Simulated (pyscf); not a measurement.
PySCF, gas phase, ωB97X-D3(BJ)/def2-SVP geometries.

Task: For the elementary gas-phase step HO–Si(OH)(OH)–CH(F)–F -> cyclic CH₃FO₃Si (SMILES O[Si]1(O)OC1F) + hydrogen fluoride (HF) (singlet surface; C–F, H–O broken, C–O, F–H formed), what barrier and reaction energy does ωB97M-D3(BJ)/def2-TZVP give, measured from the reactant's lowest minimum found?

Result: ΔE‡ = 2.66 eV, ΔE = +1.97 eV. Zero-point energy shifts the barrier by -0.09 eV. It is a concerted two-bond exchange, with an imaginary mode of 244i cm⁻¹. On the product side the descent ends in a bound adduct, 0.36 eV under the separated species and 1.09 eV under the saddle at ωB97X-D3(BJ)/def2-TZVP. This is the saddle that the search found; another between the same sides may lie lower.
